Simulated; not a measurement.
Input file:

```yaml
crystal:
  periodic: [false, false, false]
  atoms:
    - {symbol: Al, position_ang: [0.000023, -0.127537, 2.684337]}
    - {symbol: Ga, position_ang: [0.000051, -0.024359, 0.449718]}
    - {symbol: N, position_ang: [0.000017, -0.341697, -1.272735]}
    - {symbol: H, position_ang: [-0.000091, 0.493594, -1.861321]}
basis:
  gaussian: {orbitals: cc-pVDZ}
magnetization: {spin_polarized: false, initial_magnetization: 2}
correlation: {active_space: {ras: {orbitals: [10, 2, 37], electrons: 19, max_holes: 2, max_particles: 2}, fixed_orbitals: true}}
scf: {omitted_lower_state_checks: [cluster_reference]}
```

```sh
$ dft run in.yaml --threads 1 --pin off --events-out ev --progress --plain --max-ram 2393MiB
```

(1) One thing in this input was set wrong on purpose, beside settings that are merely unusual. What is the gravest fault, and what does the program do?

## Answers

(1) Electron count of the space is wrong. How the run ends: stopped by an error.
```
these checks for a lower state are left out or cut short: cluster_reference
686 factors; integrals over basis functions are off by at most 9.3e-4 eV
mean field evaluation 1: about -60403.2123 eV, gradient 4.4e1 eV
mean field evaluation 2: about -60403.2206 eV, gradient 4.4e1 eV
mean field evaluation 4: about -60408.1398 eV, gradient 2.1e1 eV
mean field evaluation 8: about -60410.2894 eV, gradient 4.4e-1 eV
mean field evaluation 16: about -60410.2612 eV, gradient 3.9e-1 eV
mean field evaluation 32: about -60410.0927 eV, gradient 5.1e-1 eV
mean field evaluation 64: about -60410.4803 eV, gradient 4.4e-1 eV
mean field evaluation 96: about -60409.1006 eV, gradient 2.4e0 eV
mean field evaluation 128: about -60410.4705 eV, gradient 1.2e-4 eV
mean field evaluation 160: about -60410.4974 eV, gradient 2.7e-1 eV
mean field evaluation 192: about -60410.2444 eV, gradient 3.3e0 eV
mean field evaluation 224: about -60410.5002 eV, gradient 3.0e-5 eV
mean field -60410.50023205 eV, -2220.0449358201 hartree, gradient 6.6e-9 eV, S^2 2.000000; 18 other end points of the search recorded, 0 dependent functions left out
reference -60410.50023205 eV, -2220.0449358201 hartree; 27, 25 occupied and 37, 39 virtual orbitals, 686 factors
Error: 19 electrons in 49 orbitals form no window around the highest filled level of the reference
```

The run behind this (4 atoms in its input) lasted 13 s of wall time on one thread of Arm Neoverse V2. The host was shared, and the program was a development build.
